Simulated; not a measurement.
Consider the isomerisation: `CC1=C(N)C1` → `C1=NCCC1`.

Isolated molecules relaxed with PBE0-D4/def2-TZVP; ΔE leaves out vibrations. CBS: MP2 limit from def2 TZ/QZ plus the TZ coupled-cluster correction, frozen cores. DFT in def2-TZVPP. HSE06 is defined as in plane-wave codes. Each species was taken in one conformer, which may not be the lowest.

`CC1=C(N)C1`:

```xyz
12

C    -0.872    0.959    1.354
C    -0.300    0.276    0.186
C     0.536   -0.528   -0.389
N     1.549   -1.435   -0.373
C    -0.491    0.038   -1.292
H    -1.907    0.644    1.527
H    -0.889    2.044    1.212
H    -0.299    0.744    2.259
H     2.033   -1.556   -1.248
H     2.165   -1.400    0.424
H    -0.211    0.811   -2.015
H    -1.313   -0.597   -1.643
```

`C1=NCCC1`:

```xyz
12

C     0.965    0.511   -0.868
N    -0.025    1.297   -0.854
C    -1.063    0.724    0.000
C    -0.420   -0.444    0.766
C     0.839   -0.745   -0.052
H     1.842    0.738   -1.472
H    -1.469    1.498    0.655
H    -1.886    0.397   -0.646
H    -1.083   -1.304    0.864
H    -0.144   -0.125    1.774
H     1.726   -0.942    0.555
H     0.718   -1.606   -0.720
```

(1) Is it downhill or uphill in electronic energy at CCSD(T)/CBS, and by how much? (An estimate is asked.)

(2) What do these levels give: B2PLYP, r2SCAN, PBE0, HSE06, HF/def2-SVP, HF/def2-QZVPP? (Best estimate.)

Largest T1 diagnostic among the species: 0.011.

Results:

(1) The program gave: Downhill: ΔE = -179.1 kJ/mol.

(2) Computed: B2PLYP -167.8, r2SCAN -162.3, PBE0 -160.4, HSE06 -160.6, HF/def2-SVP -178.9, HF/def2-QZVPP -183.5 kJ/mol.

Leaving LDA and LC-ωPBE aside and taking each functional with its dispersion term where it has one, the values, not all of them listed here, spread over 20.9 kJ/mol, from ωB97X-V to PBE-D4. LDA lies −3.6 kJ/mol from PBE without D4. From PBE to PBE0 (25 % exact exchange), in def2-TZVPP and without D4, ΔE moves by −8.9 kJ/mol. The D4 term adds −4.7 kJ/mol with B3LYP and −2.1 kJ/mol with PBE0; it sums over pairs of atoms, weighted by their polarisabilities, and B3LYP, whose exchange is more repulsive, gets the larger term.

B3LYP here is the variant with VWN-RPA as its local correlation; programs differ in this.

Wall times of runs on species here (12 atoms): LC-wPBE/def2-TZVPP single point (2 runs), 2.2 to 2.4 s each; PBE0-D4/def2-TZVPP single point (2 runs), 2.3 to 2.6 s each; CCSD(T)/def2-SVP single point (2 runs), 4.6 to 5.5 s each; PBE0-D4/def2-TZVP relaxation (2 runs), 20 s each; MP2/def2-QZVPP single point (2 runs), 22 to 24 s each; CCSD(T)/def2-TZVPP single point (2 runs), 2.1 to 2.6 min each. They ran on 4 threads of Arm Neoverse V1 or Arm Neoverse V2. The hosts were shared, and the program was a development build.
